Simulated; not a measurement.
Input file:

```yaml
crystal:
  periodic: [false, false, false]
  atoms:
    - {symbol: Si, position_ang: [-0.087319, 0.004824, 0.602887]}
    - {symbol: N, position_ang: [0.115276, -0.011318, -1.121367]}
    - {symbol: H, position_ang: [0.629615, -1.178832, 1.074804]}
    - {symbol: H, position_ang: [0.526838, 1.212002, 1.104607]}
    - {symbol: H, position_ang: [-0.194504, -0.828716, -1.716328]}
    - {symbol: H, position_ang: [-0.130794, 0.818411, -1.679143]}
basis:
  gaussian: {orbitals: def2-SVP}
magnetization: {spin_polarized: false, initial_magnetization: 1}
correlation: {method: bccd, electrons: outside_noble_gas}
scf: {omitted_lower_state_checks: [cluster_reference]}
```

```sh
$ dft run in.yaml --threads 1 --pin off --events-out ev --progress --plain --max-ram 2393MiB
```

Log:

```
these checks for a lower state are left out or cut short: cluster_reference
516 factors; integrals over basis functions are off by at most 1.1e-3 eV
mean field evaluation 1: about -9400.8689 eV, gradient 2.6e1 eV
mean field evaluation 2: about -9400.8691 eV, gradient 2.6e1 eV
mean field evaluation 4: about -9402.7346 eV, gradient 3.0e0 eV
mean field evaluation 8: about -9402.7814 eV, gradient 4.9e-4 eV
mean field -9402.78139626 eV, -345.5458428785 hartree, gradient 2.6e-6 eV, S^2 0.750000; 0 other end points of the search recorded, 0 dependent functions left out
6 core orbitals not correlated: weight in the atoms' cores, before any rotation towards them, 1.000 or more for the frozen orbitals, at most 0.000 for the correlated occupied ones
reference -9402.78139626 eV, -345.5458428785 hartree; 7, 6 occupied and 39, 40 virtual orbitals, 516 factors
second order -7.14258280 eV of doubles, -0.02645225 eV of singles
cycle   1  -7.70772933 eV  change   -5.4e-1 eV  update   6.8e-2
cycle   2  -7.95378436 eV  change   -2.5e-1 eV  update   2.4e-2
cycle   3  -7.99700435 eV  change   -4.3e-2 eV  update   1.4e-2
cycle   4  -7.98867491 eV  change    8.3e-3 eV  update   7.0e-3
cycle   5  -7.98628312 eV  change    2.4e-3 eV  update   3.6e-3
cycle   6  -7.98503848 eV  change    1.2e-3 eV  update   1.3e-3
cycle   7  -7.98519275 eV  change   -1.5e-4 eV  update   3.5e-4
cycle   8  -7.98525545 eV  change   -6.3e-5 eV  update   1.3e-4
cycle   9  -7.98527514 eV  change   -2.0e-5 eV  update   5.4e-5
cycle  10  -7.98526208 eV  change    1.3e-5 eV  update   2.4e-5
cycle  11  -7.98526936 eV  change   -7.3e-6 eV  update   9.6e-6
Total energy: -9410.76666562 eV, -345.8392961149 hartree
Checks for a lower state left out: cluster_reference
```

Ran on 1 thread of Arm Neoverse V1, shared host: 1.6 s wall, 0.23 GiB peak host memory.
